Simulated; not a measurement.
Program: an electronic-structure code. Geometries: PBE0-D4/def2-TZVP. ΔE: electronic, gas phase. CCSD(T)/CBS is the MP2 limit (def2-TZVPP, def2-QZVPP) plus CCSD(T) − MP2 in def2-TZVPP, frozen cores. DFT in def2-TZVPP. Each species was taken in one conformer, which may not be the lowest.

Reaction (isomerisation): `N#CCCO` → `CC(O)C#N`

| level | ΔE (kcal/mol) |
| --- | --- |
| PBE | 0.3 |
| CCSD/def2-SVP | -0.4 |

Q: What does CCSD(T)/CBS give? (Estimate.)

A: the program gave: 0.0 kcal/mol. The listed levels differ from it by 0.3, -0.4 kcal/mol.

Largest T1 diagnostic among the species: 0.012.

In def2-TZVPP, CCSD(T) changes the Hartree–Fock value by −1.0 kcal/mol (the triples alone add −0.2 kcal/mol) and MP2 changes it by −1.0 kcal/mol. Leaving LDA and LC-ωPBE aside and taking each functional with its dispersion term where it has one, the values, not all of them listed here, spread over 0.6 kcal/mol, from B97M-V to BHLYP-D4.

CCSD(T)/CBS has its own doubt, a few kJ/mol and more with outer-core shells, so smaller differences from it don't rank the levels.

Wall times of runs on species here (10 atoms): PBE0-D4/def2-TZVPP single point (2 runs), 1.7 to 3.4 s each; PBE0-D4/def2-TZVP vibrational analysis (2 runs), 87 s to 3 min each. They ran on 2 threads of Arm Neoverse V1 (where recorded). Some hosts were shared with other jobs. The program was a development build.
